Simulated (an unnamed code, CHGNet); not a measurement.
How well does each level of theory give the enthalpy of formation of rock-salt PbTe?

Reference value: -0.366 eV/atom (measured, 298 K, copied from a table, unchecked, no zero-point or thermal correction; as tabulated in the CRC Handbook).

Question: What do CHGNet-r²SCAN, LDA, BLYP, PBE, revPBE, PBE-D4, PBEsol-D3(BJ), rVV10, r²SCAN, B3LYP (VWN-RPA form), LC-ωPBE, PBE0 give, and how far is each from the reference?

Answer: 
```csv
level (code),value (eV/atom),difference (eV/atom)
CHGNet-r²SCAN,-0.544,-0.178
LDA (unnamed code),-0.358,+0.008
BLYP (unnamed code),-0.460,-0.094
PBE (unnamed code),-0.406,-0.040
revPBE (unnamed code),-0.421,-0.055
PBE-D4 (unnamed code),-0.383,-0.017
PBEsol-D3(BJ) (unnamed code),-0.330,+0.036
rVV10 (unnamed code),-0.400,-0.034
r²SCAN (unnamed code),-0.504,-0.138
B3LYP (VWN-RPA form) (unnamed code),-0.514,-0.148
LC-ωPBE (unnamed code),-0.629,-0.263
PBE0 (unnamed code),-0.491,-0.125
```

Once the reference is moved by up to 0.100 eV/atom (a margin picked here for doubts on the reference and the settings, and for temperature and zero-point motion) and values within 0.010 eV/atom count as equal, the nearest can be LDA (+0.008 eV/atom), PBE-D4 (-0.017 eV/atom), rVV10 (-0.034 eV/atom), PBEsol-D3(BJ) (+0.036 eV/atom), PBE (-0.040 eV/atom), revPBE (-0.055 eV/atom) or BLYP (-0.094 eV/atom). Of all the levels listed, LC-ωPBE (-0.263 eV/atom) misses by most.

The measured value isn't corrected to a static lattice, so vibrations enter the comparison.  Density-functional levels without +SOC have no spin–orbit coupling, which shifts binding energies of heavy elements. BLYP: the cell is over a tenth larger than the published one: the level's own overestimate first of all, though another phase or state, or a fault of the published cell, is possible. BLYP, revPBE, B3LYP (VWN-RPA form): an element that serves as reference has a cell well above its measured volume. PBE-D4: a distance lies near a switch of the dispersion term, which can move the cell. Each level is taken at its own relaxed cell. Cutoffs and k meshes differ between the levels. The unnamed code's density-functional and Hartree–Fock values are scalar-relativistic unless marked +SOC, with PAW data made under PBE.

Machine-learned potentials (CHGNet-r²SCAN) are trained on DFT data: a solid inside that data is no test of them.

Differences are worked out from the printed values.

The unnamed code is a quantum-chemistry and plane-wave program.
